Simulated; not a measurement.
Basis-set extrapolation for C2H2FNO, SMILES `N#COCF` (PBE0-D4/def2-TZVP geometry, frozen core). Multiplicity 1, RHF reference.

```
                      def2-TZVPP   def2-QZVPP
                 HF  -305.733789  -305.746927
    MP2 correlation    -0.978130    -1.054085
CCSD(T) correlation    -1.028050      not run
```

Energies in hartree. Use E(X) = E(∞) + A·exp(−7.88·√X) for Hartree–Fock and E(X) = E(∞) + B·X^(−2.97) for correlation, with X = 3 and 4, and add CCSD(T) minus MP2 of the smaller set to the MP2 limit.

Problem. What is the CCSD(T) energy at the basis-set limit?

Solution. HF limit: -305.746927 + (-0.013138) × 0.13774 = -305.74874. MP2 limit: -1.054085 + (-0.075955) × 0.74074 = -1.11035. Higher-order term: -1.028050 − (-0.978130) = -0.04992. Total: -306.90901 hartree, 4.00 eV below CCSD(T)/def2-TZVPP.

Wall-clock times of runs on this molecule (7 atoms): PBE0-D4/def2-TZVPP single point, 2.4 s; PBE0-D4/def2-TZVP vibrational analysis, 82 s. They ran on 2 threads of Arm Neoverse V2. The hosts were shared, so the times are rough. The program was a development build.
